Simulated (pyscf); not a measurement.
Insertion: HO–Si(F)(F)–F (SMILES O[Si](F)(F)F) + F–C:–F (SMILES F[C]F) [singlet] -> F–CH(F)–O–Si(F)(F)–F (SMILES FC(F)O[Si](F)(F)F)

Gas phase, singlet surface, charge 0. Bonds broken: O5–H6. Bonds formed: O5–C8, H6–C8. Optimised with ωB97X-D3(BJ)/def2-SVP in PySCF.

Transition state (Å):

```xyz
9

F      0.4200     1.4208    -0.5502
Si     0.6888    -0.1693    -0.5456
F      2.2317    -0.3547    -0.1371
F      0.5460    -0.6666    -2.0631
O     -0.3283    -0.9184     0.4459
H     -0.5885    -0.6952     1.7330
F     -2.6941    -0.2283     1.6152
C     -1.4890     0.0842     1.8805
F     -1.3144     1.3432     1.7823
```

One imaginary mode, 1247i cm⁻¹; descent along it reached the two sides named, in the forms told below.

```
bond   change  reactant side (Å)  saddle  product side
-----  ------  -----------------  ------  ------------
O5–H6  breaks              0.981   1.332         2.027
O5–C8   forms                3.0   2.100         1.364
H6–C8   forms              2.037   1.200         1.101
```

Electronic energies relative to the separated reactants (kJ/mol):

```tsv
level	barrier	reaction energy	reverse barrier
ωB97X-D3(BJ)/def2-TZVP	84.1	-244.0	328.2
PBE/def2-TZVP	39.1	-237.9	277.0
r²SCAN/def2-TZVP	45.2	-253.9	299.2
B3LYP-D3(BJ)/def2-TZVP	64.3	-238.4	302.7
PBE0-D3(BJ)/def2-TZVP	59.2	-257.9	317.1
M06-2X/def2-TZVP	88.2	-250.9	339.1
ωB97M-D3(BJ)/def2-TZVP	87.9	-229.6	317.4
HF/def2-TZVP	158.1	-218.9	377.0
```

With ωB97M-D3(BJ)/def2-TZVP energies and thermal terms (ideal gas, 1 atm, RRHO with modes under 100 cm⁻¹ raised to 100, one conformer, R ln 2 for chiral ones without a mode under 150 cm⁻¹), in kJ/mol:

```
T (K)   ΔH‡    ΔG‡      ΔH      ΔG
-----  ----  -----  ------  ------
298    87.9  139.2  -213.6  -158.5
600    88.1  191.2  -213.9  -102.4
900    89.8  242.4  -211.7   -47.0
1200   92.3  292.9  -208.1    +7.4
```

On the reactant side the descent ends in a complex (not fully relaxed), 22.9 kJ/mol under the separated species and 107.1 kJ/mol under the saddle at ωB97X-D3(BJ)/def2-TZVP. This is the saddle that the search found; another between the same sides may lie lower.
